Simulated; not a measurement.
Reactions of C₄H₈N₂ (`CC1(N)CC1=N`).

Gas-phase electronic energies from the program, PBE0-D4/def2-TZVP geometries. CCSD(T)/CBS is the MP2 limit (def2-TZVPP, def2-QZVPP) plus CCSD(T) − MP2 in def2-TZVPP, frozen cores. This one scheme is used for every species, atoms too. Open shells (•) are unrestricted, without spin–orbit coupling. Spin–orbit coupling would lower the free atoms: a little for C. Each species was taken in one conformer, which may not be the lowest.

Order these by ΔE at CCSD(T)/CBS, lowest first. (An estimate is asked.)
A. `CC1(N)CC1=N` → `CNCC=C=N`
B. `CC1(N)CC1=N` → 4 C• + 8 H• + 2 N•
C. `CC1(N)CC1=N` + H₂ → `CC1CC1=N` + NH₃
D. `CC1(N)CC1=N` → `C/N=C\C=N\C`

C (-87.4 kJ/mol), D (-41.7 kJ/mol), A (-13.5 kJ/mol), B (+5570.2 kJ/mol).

Largest T1 diagnostic: 0.013, for `CNCC=C=N`.

Wall times of runs on species here: CCSD(T)/def2-TZVPP single point (6 runs), 0.1 s to 18 min each. They ran on 2 to 4 threads of various AMD EPYC and Arm Neoverse processors (where recorded). Some shared hosts; development build.
